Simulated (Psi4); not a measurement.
**C4H6 (cyclobutene) at CCSD(T)/def2-SVP**

What is the vertical ionisation energy of C4H6 (cyclobutene) at CCSD(T)/def2-SVP? 

The results are computed with Psi4 1.11.

## Step 1: The system as given

C4H6 has 10 atoms, charge 0, and is taken as a singlet. SMILES: `C1=CCC1`. Geometry: relaxed at PBE0-D4/def2-TZVP.

Bond lengths: C1–C2 1.334 Å, C2–C3 1.508 Å, C1–C4 1.508 Å, C3–C4 1.558 Å, C1–H5 1.084 Å, C2–H6 1.084 Å, C3–H7 1.093 Å, C3–H8 1.094 Å, C4–H9 1.093 Å, C4–H10 1.094 Å. Some angles: C1–C2–C3 94.3°, C2–C1–C4 94.3°, C2–C3–C4 85.7°, C1–C4–C3 85.7°, C1–C2–H6 133.5°, C3–C2–H6 132.2°, C2–C1–H5 133.5°, C4–C1–H5 132.2°, C2–C3–H7 115.8°, C2–C3–H8 115.8°.

## Step 2: A single-point energy at CCSD(T)/def2-SVP

File c4h6.py:

```python
import psi4

psi4.set_memory('1600 MB')
psi4.set_num_threads(1)
psi4.set_output_file('psi4.out', False)

m = psi4.geometry("""
C     -0.330000     1.010500    -0.386400
C     -1.095000     0.121800     0.249600
C      0.015700    -0.884200     0.415100
C      0.909300     0.154000    -0.327900
H     -0.516400     1.994800    -0.800900
H     -2.137500     0.111500     0.547000
H     -0.118800    -1.833400    -0.110700
H      0.317500    -1.095900     1.444600
H      1.737300     0.553600     0.264000
H      1.301000    -0.184000    -1.291300
symmetry c1
no_reorient
no_com
""")

psi4.set_options({
    'basis': 'def2-SVP',
    'puream': True,
    'e_convergence': 1e-09,
    'd_convergence': 1e-08,
    'scf_type': 'pk',
    'num_frozen_docc': 4,
})

E = psi4.energy("ccsd(t)")
print('E =', round(E, 9))
```

The run is started by

```
python c4h6.py
```

psi4.out, cut to the lines that bear on the results:

```text
[...]
  Running in c1 symmetry.
[...]
  Nuclear repulsion =  113.694935757934658
[...]
  Multiplicity = 1
[...]
  Nalpha       = 15
  Nbeta        = 15
[...]
    Number of basis functions: 86
[...]
   @RHF iter   1:  -154.69043445686239   -2.40681e-01   4.37576e-03 ADIIS/DIIS
[...]
   @RHF iter  10:  -154.78749461299304   -2.58638e-12   3.98297e-09 DIIS
[...]
    Orbital Energies [Eh]
    ---------------------
    Doubly Occupied:
       1A    -11.228855     2A    -11.227900     3A    -11.227708
       4A    -11.227000     5A     -1.143933     6A     -0.889435
       7A     -0.869304     8A     -0.699390     9A     -0.677420
      10A     -0.625989    11A     -0.538516    12A     -0.506428
      13A     -0.468011    14A     -0.459544    15A     -0.352412
[...]
  @RHF Final Energy:  -154.78749461299304
   => Energetics <=
    Nuclear Repulsion Energy =            113.6949357579346582
    One-Electron Energy =                -432.6811690679431877
    Two-Electron Energy =                 164.1987386970154716
    Total Energy =                       -154.7874946129930436
[...]
 Multipole Moments:
 ------------------------------------------------------------------------------------
     Multipole            Electronic (a.u.)      Nuclear  (a.u.)        Total (a.u.)
 ------------------------------------------------------------------------------------
 L = 1.  Multiply by 2.5417464519 to convert [e a0] to [Debye]
 Dipole X            :          4.5924846           -4.5672791            0.0252055
 Dipole Y            :         -3.7223366            3.7023514           -0.0199852
 Dipole Z            :          0.4652130           -0.4627939            0.0024191
 Magnitude           :                                                    0.0322580
[...]
      * MP2 total energy                      = -155.329449631276418
[...]
      * CCSD total energy                     = -155.372129980200441
[...]
      * CCSD(T) total energy                  = -155.393089253595008
```

Standard output:

```text
E = -155.393089254
```

Wall time 22 s (1 thread of AMD EPYC 9R45 (Zen 5), shared host); peak memory 0.58 GiB.

## Step 3: The doublet cation at the same level

File input.json:

```json
{
 "schema_name": "qcschema_input",
 "schema_version": 1,
 "molecule": {
  "schema_name": "qcschema_molecule",
  "schema_version": 2,
  "symbols": ["C", "C", "C", "C", "H", "H", "H", "H", "H", "H"],
  "geometry": [-0.62360962, 1.90956825, -0.73019017, -2.06925011, 0.23016864, 0.47167564, 0.0296687, -1.67089584, 0.78442531, 1.71832797, 0.29101782, -0.6196412, -0.97585457, 3.76962567, -1.51348165, -4.03928959, 0.21070446, 1.03368019, -0.22449946, -3.46462388, -0.20919268, 0.59998804, -2.07095086, 2.72989836, 3.2830212, 1.04615238, 0.4988877, 2.45853369, -0.34770961, -2.44020334],
  "molecular_charge": 1,
  "molecular_multiplicity": 2,
  "fix_symmetry": "c1",
  "fix_com": true,
  "fix_orientation": true
 },
 "driver": "energy",
 "model": {
  "method": "ccsd(t)",
  "basis": "def2-SVP"
 },
 "keywords": {
  "reference": "uhf",
  "puream": true,
  "e_convergence": 1e-09,
  "d_convergence": 1e-08,
  "scf_type": "pk",
  "num_frozen_docc": 4,
  "maxiter": 200
 }
}
```

The run is started by

```
psi4 --qcschema input.json -n 1 --memory 1600MB
```

stdout, cut to the lines that bear on the results:

```text
[...]
  Running in c1 symmetry.
[...]
  Nuclear repulsion =  113.694935762293468
[...]
  Multiplicity = 2
[...]
  Nalpha       = 15
  Nbeta        = 14
[...]
    Number of basis functions: 86
[...]
   @UHF iter   1:  -154.40567815588790    4.40753e-02   3.33667e-03 DIIS/ADIIS
[...]
   @UHF iter  12:  -154.48466906961860   -1.10560e-11   9.61140e-09 DIIS
[...]
   @S^2 Observed:                7.558530009E-01
[...]
    Orbital Energies [Eh]
    ---------------------
    Alpha Occupied:
       1A    -11.550330     2A    -11.548622     3A    -11.457687
       4A    -11.457247     5A     -1.449675     6A     -1.166195
       7A     -1.129089     8A     -0.962310     9A     -0.951900
      10A     -0.878130    11A     -0.823602    12A     -0.735992
      13A     -0.724075    14A     -0.708641    15A     -0.678291
    Alpha Virtual:
      16A     -0.132295    17A      0.008487    18A      0.021141
      19A      0.035726    20A      0.046415    21A      0.067948
      22A      0.095518    23A      0.128269    24A      0.129639
      25A      0.237836    26A      0.266297    27A      0.339763
[...]
  @UHF Final Energy:  -154.48466906961860
   => Energetics <=
    Nuclear Repulsion Energy =            113.6949357622934684
    One-Electron Energy =                -424.7980679979179399
    Two-Electron Energy =                 156.6184631660058528
    Total Energy =                       -154.4846690696186045
  UHF NO Occupations:
  HONO-2 :   13  A 1.9993531
  HONO-1 :   14  A 1.9989407
[...]
 Multipole Moments:
 ------------------------------------------------------------------------------------
     Multipole            Electronic (a.u.)      Nuclear  (a.u.)        Total (a.u.)
 ------------------------------------------------------------------------------------
 L = 1.  Multiply by 2.5417464519 to convert [e a0] to [Debye]
 Dipole X            :          3.8930894           -4.5672790           -0.6741897
 Dipole Y            :         -3.1652442            3.7023514            0.5371072
 Dipole Z            :          0.3976083           -0.4627939           -0.0651856
 Magnitude           :                                                    0.8644449
[...]
      * MP2 total energy                      = -154.972962722783308
[...]
      * CCSD total energy                     = -155.023233412122039
[...]
      * CCSD(T) total energy                     = -155.040807456853827
[...]
```

The result, in JSON:

```text
{
 "driver": "energy",
 "model": {
  "method": "ccsd(t)",
  "basis": "def2-SVP"
 },
 "success": true,
 "return_result": -155.04080745685383,
 "properties": {
  "calcinfo_nbasis": 86,
  "calcinfo_nmo": 86,
  "calcinfo_nalpha": 15,
  "calcinfo_nbeta": 14,
  "calcinfo_natom": 10,
  "nuclear_repulsion_energy": 113.69493576229347,
  "return_energy": -155.04080745685383,
  "scf_one_electron_energy": -424.79806799791794,
  "scf_two_electron_energy": 156.61846316600585,
  "scf_dipole_moment": [-0.6741896608394375, 0.5371072203813538, -0.06518560099392035],
  "scf_total_energy": -154.4846690696186,
  "scf_iterations": 12,
  "mp2_same_spin_correlation_energy": -0.11318258655505195,
  "mp2_opposite_spin_correlation_energy": -0.3751110666090621,
  "mp2_singles_energy": -1.6454877397724688e-26,
  "mp2_doubles_energy": -0.4882936531641141,
  "mp2_correlation_energy": -0.4882936531641141,
  "mp2_total_energy": -154.9729627227833,
  "ccsd_same_spin_correlation_energy": -0.10814983572665188,
  "ccsd_opposite_spin_correlation_energy": -0.4304145067761772,
  "ccsd_singles_energy": 3.000298964315564e-17,
  "ccsd_doubles_energy": -0.538564342502829,
  "ccsd_correlation_energy": -0.538564342502829,
  "ccsd_total_energy": -155.02323341212204,
  "ccsd_iterations": 18,
  "ccsd_prt_pr_correlation_energy": -0.5561383872346372,
  "ccsd_prt_pr_total_energy": -155.04080745685383
 }
}
```

It took 71 s on 1 thread of AMD EPYC 9R45 (Zen 5), shared host; peak memory 0.61 GiB.

## Step 4: What came out

Level: CCSD(T)/def2-SVP, 4 core orbitals frozen.

```
                                                                  quantity          value
                                                singlet C4H6: total energy  -155.39309 Eh
                         singlet C4H6: HOMO energy (Hartree–Fock orbitals)       -9.59 eV
                         singlet C4H6: LUMO energy (Hartree–Fock orbitals)        4.75 eV
                       singlet C4H6: HOMO–LUMO gap (Hartree–Fock orbitals)       14.34 eV
                 singlet C4H6: correlation energy (4 core orbitals frozen)     -605.6 mEh
                                              singlet C4H6: (T) correction     -20.96 mEh
                                               singlet C4H6: T1 diagnostic          0.009
                                              doublet cation: total energy  -155.04081 Eh
doublet cation: HOMO energy (Hartree–Fock orbitals) (highest over α and β)      -18.46 eV
 doublet cation: LUMO energy (Hartree–Fock orbitals) (lowest over α and β)       -6.95 eV
               doublet cation: correlation energy (4 core orbitals frozen)     -556.1 mEh
                                            doublet cation: (T) correction     -17.57 mEh
                         doublet cation: ⟨S²⟩ of the reference determinant          0.756
                                             doublet cation: T1 diagnostic          0.022
                        vertical ionisation energy (to the doublet cation)       9.586 eV
```

In words: Removing an electron at fixed nuclei costs 9.59 eV (221 kcal/mol). The triples (singlet C4H6) make up 3.5 % of the correlation energy. The triples (doublet cation) make up 3.2 % of the correlation energy.
